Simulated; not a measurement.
fcc Ag, treated with HSE06 (plane waves, PAW).

The lattice and atomic positions were relaxed under r²SCAN and held fixed for HSE06. An unreconstructed slab of the (111) face has 6 atoms, two equal faces of 7.294 Å² each and an energy of -45562.1402 eV. A bulk cell of 3 atoms with the same orientation and in-plane k mesh has -22781.4211 eV. Energies are extrapolated to zero smearing.

Settings: plane-wave cutoff 500 eV, 12×12×1 k mesh (along the axes of the cell as run), Fermi–Dirac smearing 0.1 eV, scalar-relativistic PAW data made under PBE.

Worked out: γ = (E_slab − N E_bulk per atom)/2A = [-45562.1402 − 6 × (-22781.4211/3)]/(2 × 7.294) = 0.0481 eV/Å². With 16.022 J/m² per eV/Å² this is 0.77 J/m², or 0.35 eV per surface cell and face.

Note: exact exchange on metals is sensitive to the k mesh and can open a false gap; the run warned that the count of filled bands differs between k points; the run warned that its SCF threshold was loose for the stress; the run warned that its exchange threshold was loose for the stress.
